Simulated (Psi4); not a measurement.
**M06-2X/cc-pVTZ (sweep point 9) run of AlH3 (SMILES [H][Al]([H])[H])**

Aim: the vertical ionisation energy of AlH3 at M06-2X/cc-pVTZ (sweep point 9), from 2 runs. The job is set up through a Python script.

The results are computed with Psi4 1.11.

## 1. The system as given

The species is AlH3 (4 atoms), meant as a singlet with charge 0. As SMILES, `[H][Al]([H])[H]`. Geometry: a GFN2-xTB relaxation, a rough one for these elements and not checked as a minimum.

Bond lengths: Al1–H2 1.553 Å, Al1–H3 1.553 Å, Al1–H4 1.553 Å. Angles: H2–Al1–H3 120.0°, H2–Al1–H4 120.0°, H3–Al1–H4 120.0°.

## 2. The energy at M06-2X/cc-pVTZ (sweep point 9)

Contents of run.py:

```python
import psi4

psi4.set_memory(1600000000)
psi4.set_num_threads(1)
psi4.core.set_output_file('psi4.out', False)

molecule = psi4.geometry("""
0 1
Al    -0.000010    -0.000020     0.000020
H      1.552650    -0.030520     0.014610
H     -0.749810     1.359840    -0.019120
H     -0.802830    -1.329300     0.004480
symmetry c1
""")

psi4.set_options(dict(puream=True, scf_type='pk', dft_radial_points=99, dft_spherical_points=590))

E, wfn = psi4.energy('m06-2x/cc-pVTZ', return_wfn=True)
print(f'total energy {E:.8f} hartree = {E * 27.211386:.5f} eV')
```

The run is started by

```
python run.py
```

psi4.out:

```text
[...]
  Running in c1 symmetry.
[...]
  Nuclear repulsion =   13.879459646128723
[...]
  Multiplicity = 1
[...]
  Nalpha       = 8
  Nbeta        = 8
[...]
    Number of basis functions: 76
[...]
   @RKS iter   1:  -244.15751635774950   -4.58712e-01   2.38551e-03 DIIS/ADIIS
[...]
   @RKS iter   6:  -244.17140988331346   -2.02509e-08   7.76946e-08 DIIS
[...]
    Orbital Energies [Eh]
    ---------------------
    Doubly Occupied:
       1A    -56.862706     2A     -4.376039     3A     -2.880861
       4A     -2.875286     5A     -2.875286     6A     -0.487313
       7A     -0.359257     8A     -0.359249
[...]
  @RKS Final Energy:  -244.17140988331346
   => Energetics <=
    Nuclear Repulsion Energy =             13.8794596461287227
    One-Electron Energy =                -366.3434478724304881
    Two-Electron Energy =                 117.6514864380754091
    DFT Exchange-Correlation Energy =      -9.3589080950871200
    Empirical Dispersion Energy =           0.0000000000000000
    VV10 Nonlocal Energy =                  0.0000000000000000
    Total Energy =                       -244.1714098833134585
[...]
 Multipole Moments:
 ------------------------------------------------------------------------------------
     Multipole            Electronic (a.u.)      Nuclear  (a.u.)        Total (a.u.)
 ------------------------------------------------------------------------------------
 L = 1.  Multiply by 2.5417464519 to convert [e a0] to [Debye]
 Dipole X            :         -0.0000753            0.0000350           -0.0000404
 Dipole Y            :         -0.0001342            0.0000699           -0.0000643
 Dipole Z            :          0.0001333           -0.0000787            0.0000546
 Magnitude           :                                                    0.0000935
[...]
```

On the terminal:

```text
total energy -244.17140988 hartree = -6644.24248 eV
```

Run time: 11 s. Hardware: 1 thread of Intel Xeon Platinum 8375C at 2.90GHz (Ice Lake), shared host; peak memory 1 GiB.

## 3. The doublet cation, same level

Contents of calc.py:

```python
import psi4

psi4.set_memory(1600000000)
psi4.set_num_threads(1)
psi4.core.set_output_file('run.log', False)

geom = psi4.geometry("""
1 2
Al    -0.000010    -0.000020     0.000020
H      1.552650    -0.030520     0.014610
H     -0.749810     1.359840    -0.019120
H     -0.802830    -1.329300     0.004480
symmetry c1
""")

options = {'basis': 'cc-pVTZ', 'reference': 'uks', 'puream': True, 'scf_type': 'pk', 'dft_radial_points': 99, 'dft_spherical_points': 590, 'maxiter': 100}
psi4.set_options(options)

e, wfn = psi4.energy("m06-2x", return_wfn=True)
print(f'm06-2x energy: {e:.10f} Eh')
```

The run is started by

```
python calc.py
```

run.log:

```text
[...]
  Running in c1 symmetry.
[...]
  Nuclear repulsion =   13.879459646128723
[...]
  Multiplicity = 2
[...]
  Nalpha       = 8
  Nbeta        = 7
[...]
    Number of basis functions: 76
[...]
   @UKS iter   1:  -243.73400960679717   -3.52051e-02   2.14686e-03 DIIS/ADIIS
[...]
   @UKS iter   8:  -243.75483485261768   -5.54571e-08   7.05924e-07 DIIS
[...]
   @S^2 Observed:                7.719867483E-01
[...]
    Orbital Energies [Eh]
    ---------------------
    Alpha Occupied:
       1A    -57.174210     2A     -4.683732     3A     -3.188399
       4A     -3.186593     5A     -3.180647     6A     -0.812220
       7A     -0.719307     8A     -0.615838
    Alpha Virtual:
       9A     -0.279337    10A     -0.183393    11A     -0.147996
      12A     -0.141046    13A     -0.081778    14A     -0.059305
      15A     -0.045866    16A     -0.038548    17A     -0.027513
      18A      0.000257    19A      0.077313    20A      0.112372
      21A      0.125601    22A      0.177770    23A      0.238523
      24A      0.267802    25A      0.359039    26A      0.405393
[...]
  @UKS Final Energy:  -243.75483485261768
   => Energetics <=
    Nuclear Repulsion Energy =             13.8794596461287227
    One-Electron Energy =                -361.4800027995307232
    Two-Electron Energy =                 113.0572312823632473
    DFT Exchange-Correlation Energy =      -9.2115229815789608
    Empirical Dispersion Energy =           0.0000000000000000
    VV10 Nonlocal Energy =                  0.0000000000000000
    Total Energy =                       -243.7548348526176767
[...]
 Multipole Moments:
 ------------------------------------------------------------------------------------
     Multipole            Electronic (a.u.)      Nuclear  (a.u.)        Total (a.u.)
 ------------------------------------------------------------------------------------
 L = 1.  Multiply by 2.5417464519 to convert [e a0] to [Debye]
 Dipole X            :          0.4420782            0.0000350            0.4421132
 Dipole Y            :          0.5645423            0.0000699            0.5646122
 Dipole Z            :         -0.0008694           -0.0000787           -0.0009481
 Magnitude           :                                                    0.7171136
[...]
```

The script printed:

```text
m06-2x energy: -243.7548348526 Eh
```

Wall time 20 s (1 thread of Intel Xeon Platinum 8375C at 2.90GHz (Ice Lake), shared host); peak memory 1 GiB.

## 4. Results

Level: M06-2X/cc-pVTZ (sweep point 9).

| quantity | value |
| --- | --- |
| singlet AlH3: total energy | -244.17141 Eh |
| singlet AlH3: dipole moment | 0.00 D |
| singlet AlH3: HOMO energy | -9.78 eV |
| singlet AlH3: LUMO energy | -1.19 eV |
| singlet AlH3: HOMO–LUMO gap | 8.59 eV |
| doublet cation: total energy | -243.75483 Eh |
| doublet cation: HOMO energy (highest over α and β) | -16.18 eV |
| doublet cation: LUMO energy (lowest over α and β) | -12.97 eV |
| doublet cation: ⟨S²⟩ | 0.772 |
| vertical ionisation energy (to the doublet cation) | 11.336 eV |

In words: Removing an electron at fixed nuclei costs 11.34 eV (1094 kJ/mol). The negative HOMO energy of the first species, 9.78 eV, lies 1.56 eV below that difference.
